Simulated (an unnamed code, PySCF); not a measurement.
Species: AlS (charge 0, doublet). SMILES: [S][Al]
Geometry: optimised at B3LYP-D3(BJ)/def2-TZVP (unnamed code).


Wanted: enthalpy of formation at 298 K (from the atomisation energy, B3LYP-D3(BJ)/def2-TZVP harmonic zero-point and thermal terms from PySCF, and the atoms' enthalpies of formation in the G2/97 table; no spin-orbit terms, and no core term in the frozen-core levels), in eV. Correlated levels leave the core frozen unless marked. Open shells are spin-unrestricted. No spin-orbit coupling. Non-relativistic. The coupled-cluster limit lacks core correlation, which all-electron functionals hold. CBS marks a two-point X^-3 extrapolation of the correlation energy; Hartree-Fock from the larger set (for Q and 5 zeta extrapolated as (X+1)exp(-9√X)).

```json
[
 {"level": "PBE0-D4/def2-TZVPD", "program": "unnamed code + dftd4", "enthalpy of formation at 298 K (eV)": "2.01"}
]
```

Q: What does CCSD(T)/CBS(cc-pV(Q+d)Z,cc-pV(5+d)Z) (unnamed code) give?

A: 2.02 eV, so PBE0-D4/def2-TZVPD differs from it by -0.01 eV.
